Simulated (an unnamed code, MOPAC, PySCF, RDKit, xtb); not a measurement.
Dimer: CH4 (SMILES C) (first 5 atoms) with C2H4 (SMILES C=C); geometry from B3LYP-D3(BJ)/def2-TZVP.
(charge 0, multiplicity 1):
```xyz
11

C      0.011    -0.014    -0.449
H      0.575     0.141     0.469
H      0.588     0.348    -1.300
H     -0.193    -1.077    -0.575
H     -0.931     0.531    -0.392
C     -0.521     0.019     3.256
C      0.504     0.004     4.094
H     -0.912    -0.890     2.816
H     -1.012     0.942     2.971
H      0.895     0.915     4.532
H      0.996    -0.919     4.377
```

```csv
level,interaction energy (kJ/mol),"minus MP2/CBS(aug-cc-pVDZ, aug-cc-pVTZ) + ΔCCSD(T)/aug-cc-pVDZ",cost
MMFF94,-0.8,1.6,-
UFF,-3.0,-0.7,-
GFN-FF,-2.0,0.3,-
AM1,0.5,2.8,-
PM3,-1.0,1.3,-
GFN1-xTB,-2.3,0.1,-
GFN2-xTB,-2.6,-0.2,-
HF/STO-3G (no counterpoise),0.7,3.0,-
HF/3-21G (no counterpoise),-0.6,1.7,-
HF/6-31G*,1.9,4.3,-
HF/6-31G* (no counterpoise),0.4,2.8,-
SVWN5/def2-TZVPPD,-4.2,-1.9,×0.8
PBE/def2-TZVPPD,-0.7,1.7,×1
PBE-D3(BJ)/def2-TZVPPD,-3.3,-0.9,×1
BLYP/def2-TZVPPD,2.5,4.9,×1
BLYP-D3(BJ)/def2-TZVPPD,-1.9,0.4,×1
BLYP-D4/def2-TZVPPD,-1.6,0.7,×1
BP86/6-31G* (no counterpoise),0.8,3.1,-
revPBE/def2-TZVPPD,1.9,4.2,×1
revPBE-D3(BJ)/def2-TZVPPD,-2.8,-0.5,×1
r2SCAN/def2-TZVPPD,-1.1,1.2,×2
r2SCAN-D4/def2-TZVPPD,-2.2,0.1,×2
B3LYP/3-21G (no counterpoise),-1.5,0.8,-
B3LYP/6-31G*,1.3,3.7,-
B3LYP/6-31G* (no counterpoise),-0.6,1.7,-
B3LYP/6-311+G** (no counterpoise),1.4,3.7,-
B3LYP/def2-TZVPPD,1.4,3.8,×2
B3LYP-D4/def2-TZVPPD,-2.1,0.3,×2
PBE0-D3(BJ)/def2-TZVPPD,-2.9,-0.6,×2
BHLYP/def2-TZVPPD,0.6,2.9,×1
BHLYP-D3(BJ)/def2-TZVPPD,-2.3,0.0,×1
BHLYP-D4/def2-TZVPPD,-2.2,0.1,×1
CAM-B3LYP-D3(BJ)/def2-TZVPPD,-2.3,0.0,×2
CAM-B3LYP-D4/def2-TZVPPD,-2.3,0.1,×2
MP2/6-31G* (no counterpoise),-2.1,0.3,-
MP2/aug-cc-pVDZ,-1.9,0.4,-
SCS-MP2/aug-cc-pVDZ,-1.0,1.3,-
CCSD/aug-cc-pVDZ,-1.3,1.1,-
CCSD(T)/aug-cc-pVDZ,-1.8,0.6,×8
"MP2/CBS(aug-cc-pVDZ, aug-cc-pVTZ) + ΔCCSD(T)/aug-cc-pVDZ",-2.3,0.0,×9
```

 The comparison column counts from a level with limits of its own.

The rows run from -4.2 (SVWN5/def2-TZVPPD) to 2.5 kJ/mol (BLYP/def2-TZVPPD). In aug-cc-pVDZ the value moves MP2 -1.9, CCSD -1.3, CCSD(T) -1.8, a shift of 0.1 from MP2 to CCSD(T). The dispersion term adds -2.6 in PBE-D3(BJ), -4.5 in BLYP-D3(BJ), -4.2 in BLYP-D4. The 7 functionals in def2-TZVPPD without D3 or D4 span 6.7, from SVWN5 to BLYP.

Monomers are frozen at their geometry in the pair; levels with a basis set take the counterpoise correction. Rows marked so take none. RDKit's UFF carries no charges.

Frozen-core correlation. CBS: X⁻³ extrapolation of the correlation energy, Hartree–Fock from the larger set. Rows in 3-21G, 6-311+G**, 6-31G*, STO-3G carry no dispersion term and start afresh at each structure (6-31G* with six Cartesian d functions). MP2/6-31G* freezes PySCF's default core. The state reached by AM1, PM3 isn't checked.

Programs: the unnamed code with Gaussian orbitals; MOPAC for AM1, PM3 (differences of heats of formation); PySCF for 3-21G rows, 6-311+G** rows, 6-31G* rows, STO-3G rows, the dispersion terms; RDKit for the force fields; xtb for the GFN methods.

Costs are rough ratios of core time to PBE/def2-TZVPPD (about 2.9 s over the structures, on one shared machine); a dash marks a level with no comparable run of its own.
